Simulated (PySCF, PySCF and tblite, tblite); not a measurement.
# C5H10: conformers and averaged spectra

Which conformers does C5H10 (`C=CCCC`) populate, and what do their averaged NMR parameters look like?

Computed with tblite 0.8.0 (tight binding) and PySCF 2.14.0 (DFT, with response routines of our own); each step states its level. Atoms count from 0 throughout.

### 1 The molecule as given

15 atoms, charge 0, multiplicity 1; geometry from: MMFF94s geometry.

Bonds of the start (Å): C0–C1 1.35, C0–H5 1.09, C0–H6 1.09, C1–C2 1.50, C1–H7 1.08, C2–C3 1.55, C2–H8 1.10, C2–H9 1.10, C3–C4 1.52, C3–H10 1.11, C3–H11 1.09, C4–H12 1.10, C4–H13 1.10, C4–H14 1.10.

### 2 GFN2-xTB relaxation, conformer 1

What the job is given:

```
{"job": {"xc": "GFN2-xTB", "basis": "xTB", "kind": "relax"}, "charge": 0, "multiplicity": 1}
C      2.031500     0.923300     0.697000
C      1.373500     0.040000    -0.076100
C      0.354900    -0.929500     0.452700
C     -1.021000    -0.744200    -0.227700
C     -1.687700     0.574100     0.121800
H      1.822400     1.012300     1.759500
H      2.765000     1.595900     0.264600
H      1.618800    -0.011700    -1.123500
H      0.710000    -1.946800     0.255300
H      0.231800    -0.837900     1.541600
H     -1.680200    -1.566800     0.110000
H     -0.927200    -0.848900    -1.305800
H     -1.801200     0.699900     1.206600
H     -1.107300     1.421600    -0.275600
H     -2.687900     0.626700    -0.331600
```

Launch:

```sh
$ OMP_NUM_THREADS=1 python ens_run.py task.json out
```

The driver reads the study from task.json and runs its stages one after another.

Standard output:

```text
step      E/eV     max force
  0    -429.08396    1.734
  1    -429.11042    1.314
  2    -429.12761    0.269
  3    -429.13182    0.198
  4    -429.13571    0.117
  5    -429.13680    0.115
  6    -429.13838    0.093
  7    -429.13910    0.081
  8    -429.13961    0.047
  9    -429.13992    0.050
 10    -429.14033    0.072
 11    -429.14082    0.086
 12    -429.14135    0.065
 13    -429.14181    0.056
 14    -429.14225    0.071
 15    -429.14272    0.073
 16    -429.14315    0.061
 17    -429.14346    0.054
 18    -429.14367    0.039
 19    -429.14367    0.039
 20    -429.14376    0.038
 21    -429.14402    0.052
 22    -429.14409    0.028
 23    -429.14418    0.047
 24    -429.14435    0.053
 25    -429.14442    0.026
 26    -429.14450    0.019
 27    -429.14458    0.036
 28    -429.14465    0.037
 29    -429.14470    0.025
 30    -429.14476    0.024
 31    -429.14484    0.039
 32    -429.14494    0.049
 33    -429.14503    0.039
 34    -429.14512    0.029
 35    -429.14522    0.029
 36    -429.14533    0.041
 37    -429.14544    0.041
 38    -429.14553    0.023
 39    -429.14558    0.016
 40    -429.14561    0.017
 41    -429.14563    0.013
 42    -429.14565    0.011
 43    -429.14567    0.010
 44    -429.14568    0.012
 45    -429.14570    0.010
 46    -429.14571    0.009
 47    -429.14572    0.007
 48    -429.14573    0.009
 49    -429.14574    0.012
 50    -429.14576    0.012
 51    -429.14576    0.008
 52    -429.14577    0.005
 53    -429.14577    0.004
 54    -429.14577    0.004
 55    -429.14578    0.003
```

Gain 0.062 eV; displacement 0.06 Å root mean square.

**GFN2-xTB relaxation, conformer 2**

What the job is given:

```
{"job": {"xc": "GFN2-xTB", "basis": "xTB", "kind": "relax"}, "charge": 0, "multiplicity": 1}
C     -2.595400    -0.096000    -0.429100
C     -1.575400     0.224900     0.353400
C     -0.184800     0.544500    -0.136400
C      0.838100    -0.446300     0.368200
C      2.235300    -0.118900    -0.112400
H     -2.509200    -0.136300    -1.511000
H     -3.578300    -0.313100    -0.009500
H     -1.716200     0.258900     1.444600
H     -0.171200     0.561200    -1.235200
H      0.062800     1.557300     0.201800
H      0.573300    -1.468700     0.046900
H      0.837500    -0.464600     1.475300
H      2.274300    -0.135000    -1.203400
H      2.548400     0.876300     0.216600
H      2.956300    -0.836400     0.263300
```

Standard output:

```text
step      E/eV     max force
  0    -429.10718    0.993
  1    -429.13192    0.302
  2    -429.13626    0.151
  3    -429.13818    0.109
  4    -429.13887    0.117
  5    -429.13946    0.053
  6    -429.13992    0.042
  7    -429.14009    0.034
  8    -429.14009    0.034
  9    -429.14018    0.030
 10    -429.14030    0.033
 11    -429.14036    0.038
 12    -429.14047    0.047
 13    -429.14057    0.032
 14    -429.14066    0.031
 15    -429.14075    0.022
 16    -429.14081    0.021
 17    -429.14084    0.011
 18    -429.14086    0.012
 19    -429.14088    0.012
 20    -429.14089    0.013
 21    -429.14091    0.010
 22    -429.14092    0.012
 23    -429.14093    0.011
 24    -429.14094    0.007
 25    -429.14095    0.006
 26    -429.14095    0.006
 27    -429.14096    0.007
 28    -429.14097    0.006
 29    -429.14097    0.007
 30    -429.14098    0.006
 31    -429.14098    0.006
 32    -429.14099    0.006
 33    -429.14099    0.007
 34    -429.14100    0.007
 35    -429.14101    0.009
 36    -429.14101    0.008
 37    -429.14102    0.006
 38    -429.14102    0.005
 39    -429.14102    0.003
```

Gain 0.034 eV; displacement 0.02 Å root mean square.

**GFN2-xTB relaxation, conformer 3**

What the job is given:

```
{"job": {"xc": "GFN2-xTB", "basis": "xTB", "kind": "relax"}, "charge": 0, "multiplicity": 1}
C     -2.419200     0.264800    -0.421300
C     -1.198200     0.591200    -0.021400
C     -0.294400    -0.337400     0.778300
C      0.940300    -0.772700    -0.005400
C      1.915400     0.350300    -0.279000
H     -2.871300    -0.703800    -0.213600
H     -3.028000     0.981800    -0.982900
H     -0.798800     1.581400    -0.237100
H     -0.000800     0.168800     1.702400
H     -0.866700    -1.229500     1.081700
H      0.645900    -1.259900    -0.941400
H      1.458200    -1.545100     0.597600
H      1.476600     1.096300    -0.951600
H      2.221100     0.856300     0.634400
H      2.815400    -0.034600    -0.762500
```

Standard output:

```text
step      E/eV     max force
  0    -429.07178    0.848
  1    -429.09891    0.340
  2    -429.10549    0.220
  3    -429.10885    0.150
  4    -429.10984    0.148
  5    -429.11071    0.083
  6    -429.11139    0.064
  7    -429.11165    0.048
  8    -429.11191    0.031
  9    -429.11191    0.031
 10    -429.11199    0.025
 11    -429.11217    0.032
 12    -429.11226    0.043
 13    -429.11244    0.050
 14    -429.11265    0.040
 15    -429.11281    0.035
 16    -429.11301    0.031
 17    -429.11320    0.034
 18    -429.11334    0.024
 19    -429.11340    0.020
 20    -429.11345    0.021
 21    -429.11349    0.018
 22    -429.11352    0.013
 23    -429.11355    0.013
 24    -429.11357    0.012
 25    -429.11359    0.012
 26    -429.11361    0.011
 27    -429.11363    0.010
 28    -429.11364    0.008
 29    -429.11365    0.009
 30    -429.11366    0.008
 31    -429.11367    0.006
 32    -429.11368    0.007
 33    -429.11368    0.005
 34    -429.11369    0.006
 35    -429.11369    0.004
 36    -429.11369    0.004
 37    -429.11369    0.005
 38    -429.11370    0.004
```

Relaxing gained 0.042 eV and moved the atoms by 0.03 Å on average (rms).

### 3 GFN2-xTB relaxation, conformer 4

What the job is given:

```
{"job": {"xc": "GFN2-xTB", "basis": "xTB", "kind": "relax"}, "charge": 0, "multiplicity": 1}
C      2.255900    -0.810300     0.206700
C      1.608500    -0.054800    -0.714400
C      0.179900     0.367900    -0.692600
C     -0.676500    -0.089300     0.482700
C     -2.109800     0.401400     0.389300
H      1.747600    -1.197300     1.088200
H      3.299500    -1.047600     0.081500
H      2.195200     0.294200    -1.557400
H      0.155200     1.464600    -0.736900
H     -0.293700     0.012100    -1.621000
H     -0.247300     0.267600     1.428700
H     -0.689900    -1.195300     0.540500
H     -2.147500     1.498500     0.375100
H     -2.581800     0.029300    -0.532600
H     -2.699800     0.067000     1.240400
```

Standard output:

```text
step      E/eV     max force
  0    -429.04047    2.254
  1    -429.06984    1.813
  2    -429.09563    0.233
  3    -429.09812    0.148
  4    -429.10106    0.093
  5    -429.10195    0.103
  6    -429.10335    0.082
  7    -429.10398    0.068
  8    -429.10460    0.048
  9    -429.10490    0.043
 10    -429.10513    0.038
 11    -429.10513    0.038
 12    -429.10525    0.033
 13    -429.10560    0.035
 14    -429.10571    0.043
 15    -429.10598    0.045
 16    -429.10620    0.037
 17    -429.10634    0.031
 18    -429.10645    0.030
 19    -429.10660    0.031
 20    -429.10678    0.034
 21    -429.10693    0.026
 22    -429.10701    0.020
 23    -429.10705    0.018
 24    -429.10708    0.014
 25    -429.10711    0.014
 26    -429.10713    0.013
 27    -429.10715    0.013
 28    -429.10718    0.017
 29    -429.10721    0.017
 30    -429.10725    0.018
 31    -429.10728    0.018
 32    -429.10731    0.013
 33    -429.10734    0.014
 34    -429.10735    0.010
 35    -429.10736    0.006
 36    -429.10737    0.006
 37    -429.10737    0.005
 38    -429.10738    0.004
 39    -429.10738    0.003
```

Relaxing gained 0.067 eV and moved the atoms by 0.03 Å on average (rms).

**GFN2-xTB relaxation, conformer 5**

What the job is given:

```
{"job": {"xc": "GFN2-xTB", "basis": "xTB", "kind": "relax"}, "charge": 0, "multiplicity": 1}
C      1.752200     0.875100    -0.398600
C      1.538600    -0.083300     0.498200
C      0.341800    -0.972800     0.669500
C     -0.930600    -0.612400    -0.138500
C     -1.636100     0.627300     0.388700
H      1.003100     1.134100    -1.154600
H      2.673900     1.442900    -0.410300
H      2.352200    -0.281900     1.222300
H      0.642600    -1.990800     0.395200
H      0.071800    -1.002500     1.737100
H     -1.632800    -1.462600    -0.051200
H     -0.703700    -0.513700    -1.194200
H     -1.916700     0.518300     1.444700
H     -1.005000     1.519600     0.283100
H     -2.555600     0.810700    -0.188500
```

Standard output:

```text
step      E/eV     max force
  0    -429.02482    0.773
  1    -429.05304    0.377
  2    -429.05947    0.290
  3    -429.06437    0.218
  4    -429.06610    0.132
  5    -429.06783    0.100
  6    -429.06908    0.111
  7    -429.07006    0.071
  8    -429.07056    0.063
  9    -429.07091    0.061
 10    -429.07133    0.063
 11    -429.07195    0.082
 12    -429.07272    0.078
 13    -429.07351    0.072
 14    -429.07425    0.064
 15    -429.07492    0.060
 16    -429.07545    0.051
 17    -429.07575    0.041
 18    -429.07593    0.031
 19    -429.07593    0.031
 20    -429.07601    0.028
 21    -429.07624    0.025
 22    -429.07630    0.025
 23    -429.07646    0.033
 24    -429.07660    0.038
 25    -429.07672    0.026
 26    -429.07679    0.021
 27    -429.07686    0.021
 28    -429.07692    0.023
 29    -429.07699    0.021
 30    -429.07706    0.019
 31    -429.07713    0.025
 32    -429.07721    0.029
 33    -429.07731    0.027
 34    -429.07743    0.032
 35    -429.07758    0.030
 36    -429.07776    0.043
 37    -429.07795    0.051
 38    -429.07812    0.038
 39    -429.07824    0.027
 40    -429.07832    0.019
 41    -429.07837    0.018
 42    -429.07841    0.016
 43    -429.07844    0.013
 44    -429.07846    0.013
 45    -429.07848    0.011
 46    -429.07850    0.009
 47    -429.07851    0.007
 48    -429.07852    0.006
 49    -429.07852    0.007
 50    -429.07853    0.009
 51    -429.07854    0.009
 52    -429.07855    0.006
 53    -429.07855    0.005
 54    -429.07855    0.005
 55    -429.07856    0.005
 56    -429.07856    0.007
 57    -429.07857    0.007
 58    -429.07857    0.005
 59    -429.07858    0.006
 60    -429.07858    0.006
 61    -429.07859    0.007
 62    -429.07860    0.007
 63    -429.07860    0.005
 64    -429.07861    0.006
 65    -429.07861    0.006
 66    -429.07862    0.004
 67    -429.07862    0.004
```

The energy fell by 0.054 eV, and the atoms moved 0.07 Å (root mean square).

### 4 DFT optimisation, conformer 1: PBE0-D3(BJ)/def2-SVP

What the job is given:

```
{"job": {"kind": "geom", "xc": "PBE0", "basis": "def2-SVP", "d3": "d3bj", "grid": 1, "maxiter": 40}, "charge": 0, "multiplicity": 1}
C      1.990248     0.927453     0.679616
C      1.342522     0.048573    -0.061163
C      0.345045    -0.935354     0.460298
C     -1.020110    -0.769444    -0.215587
C     -1.652702     0.576619     0.114387
H      1.838722     0.990378     1.745088
H      2.701670     1.618369     0.259593
H      1.510916     0.007932    -1.130313
H      0.713025    -1.947417     0.264983
H      0.235753    -0.816285     1.539979
H     -1.682186    -1.573422     0.113968
H     -0.899445    -0.859646    -1.297678
H     -1.803901     0.672805     1.187526
H     -1.007271     1.388790    -0.212717
H     -2.616699     0.678639    -0.379156
```

Standard output:

```text
step   0  E = -196.15108294  max force = 0.012610
step   1  E = -196.15300677  max force = 0.002842
step   2  E = -196.15302669  max force = 0.000730
step   3  E = -196.15302479  max force = 0.000718
step   4  E = -196.15303108  max force = 0.000151
optimisation converged
```

Run time: 25 s. Hardware: 1 thread of Intel Xeon Platinum 8375C at 2.90GHz, shared host; peak memory 0.51 GiB.

Relaxing gained 0.053 eV and moved the atoms by 0.04 Å on average (rms).

### 5 DFT optimisation, conformer 2: PBE0-D3(BJ)/def2-SVP

What the job is given:

```
{"job": {"kind": "geom", "xc": "PBE0", "basis": "def2-SVP", "d3": "d3bj", "grid": 1, "maxiter": 40}, "charge": 0, "multiplicity": 1}
C     -2.593663    -0.090495    -0.419869
C     -1.570309     0.223060     0.351741
C     -0.199473     0.551152    -0.145910
C      0.835510    -0.449632     0.377920
C      2.239159    -0.118427    -0.112685
H     -2.505264    -0.117224    -1.494010
H     -3.563587    -0.329029    -0.017157
H     -1.685923     0.239470     1.428407
H     -0.190350     0.549140    -1.237693
H      0.076679     1.553767     0.194670
H      0.559122    -1.453168     0.046295
H      0.820214    -0.445109     1.470319
H      2.277383    -0.135075    -1.199882
H      2.538850     0.871728     0.224809
H      2.957237    -0.842168     0.266250
```

Standard output:

```text
step   0  E = -196.15079736  max force = 0.014059
step   1  E = -196.15267206  max force = 0.002731
step   2  E = -196.15269564  max force = 0.000626
step   3  E = -196.15269572  max force = 0.000896
step   4  E = -196.15270112  max force = 0.000183
optimisation converged
```

It took 25 s on 1 thread of Intel Xeon Platinum 8375C at 2.90GHz, shared host; peak memory 0.52 GiB.

The energy fell by 0.052 eV, and the atoms moved 0.03 Å (root mean square).

### 6 DFT optimisation, conformer 3: PBE0-D3(BJ)/def2-SVP

What the job is given:

```
{"job": {"kind": "geom", "xc": "PBE0", "basis": "def2-SVP", "d3": "d3bj", "grid": 1, "maxiter": 40}, "charge": 0, "multiplicity": 1}
C     -2.397808     0.269379    -0.423989
C     -1.185190     0.579804    -0.006693
C     -0.307026    -0.335047     0.785866
C      0.934085    -0.782030     0.001154
C      1.903443     0.358881    -0.283786
H     -2.845480    -0.686282    -0.203090
H     -2.999091     0.953127    -0.999204
H     -0.764957     1.548874    -0.240178
H      0.019195     0.177156     1.695593
H     -0.877510    -1.219155     1.078327
H      0.615348    -1.234396    -0.940560
H      1.450452    -1.550395     0.581638
H      1.453963     1.097419    -0.942422
H      2.194812     0.852093     0.641600
H      2.801350    -0.021439    -0.766170
```

Standard output:

```text
step   0  E = -196.14997731  max force = 0.012355
step   1  E = -196.15186109  max force = 0.002677
step   2  E = -196.15188522  max force = 0.000314
step   3  E = -196.15188879  max force = 0.000305
optimisation converged
```

Wall time 20 s (1 thread of Intel Xeon Platinum 8375C at 2.90GHz, shared host); peak memory 0.52 GiB.

Relaxing gained 0.052 eV and moved the atoms by 0.04 Å on average (rms).

### 7 DFT optimisation, conformer 4: PBE0-D3(BJ)/def2-SVP

What the job is given:

```
{"job": {"kind": "geom", "xc": "PBE0", "basis": "def2-SVP", "d3": "d3bj", "grid": 1, "maxiter": 40}, "charge": 0, "multiplicity": 1}
C      2.209822    -0.797973     0.208788
C      1.606351    -0.057636    -0.701705
C      0.173049     0.376398    -0.703181
C     -0.656047    -0.098776     0.485992
C     -2.094644     0.395604     0.390953
H      1.702732    -1.177903     1.078492
H      3.251258    -1.058097     0.120449
H      2.170312     0.296108    -1.557193
H      0.149310     1.470825    -0.744387
H     -0.289395     0.019513    -1.629869
H     -0.207836     0.270069     1.410732
H     -0.651042    -1.190100     0.518609
H     -2.125522     1.483259     0.374038
H     -2.567440     0.026338    -0.517005
H     -2.675321     0.050360     1.243375
```

Standard output:

```text
step   0  E = -196.15096351  max force = 0.013107
step   1  E = -196.15279516  max force = 0.001985
step   2  E = -196.15281664  max force = 0.000413
step   3  E = -196.15281296  max force = 0.000718
step   4  E = -196.15281740  max force = 0.000200
optimisation converged
```

Wall time 25 s (1 thread of Intel Xeon Platinum 8375C at 2.90GHz, shared host); peak memory 0.52 GiB.

Relaxing gained 0.050 eV and moved the atoms by 0.02 Å on average (rms).

### 8 DFT optimisation, conformer 5: PBE0-D3(BJ)/def2-SVP

What the job is given:

```
{"job": {"kind": "geom", "xc": "PBE0", "basis": "def2-SVP", "d3": "d3bj", "grid": 1, "maxiter": 40}, "charge": 0, "multiplicity": 1}
C      1.686037     0.854841    -0.417428
C      1.507684    -0.064965     0.511906
C      0.331995    -0.981609     0.673269
C     -0.915631    -0.620192    -0.130980
C     -1.597631     0.637698     0.394543
H      0.959898     1.061270    -1.184449
H      2.583178     1.450059    -0.450999
H      2.286229    -0.225772     1.248924
H      0.660617    -1.988777     0.392101
H      0.071280    -1.022619     1.735391
H     -1.618724    -1.454815    -0.073905
H     -0.650346    -0.490408    -1.181235
H     -1.935968     0.485914     1.417579
H     -0.911224     1.480292     0.385557
H     -2.461808     0.887072    -0.217424
```

Standard output:

```text
step   0  E = -196.14972562  max force = 0.012545
step   1  E = -196.15153561  max force = 0.002107
step   2  E = -196.15155630  max force = 0.000251
step   3  E = -196.15156063  max force = 0.000915
step   4  E = -196.15156902  max force = 0.000393
optimisation converged
```

Run time: 24 s. Hardware: 1 thread of Intel Xeon Platinum 8375C at 2.90GHz, shared host; peak memory 0.52 GiB.

Gain 0.050 eV; displacement 0.04 Å root mean square.

[end of part 1 of 4]
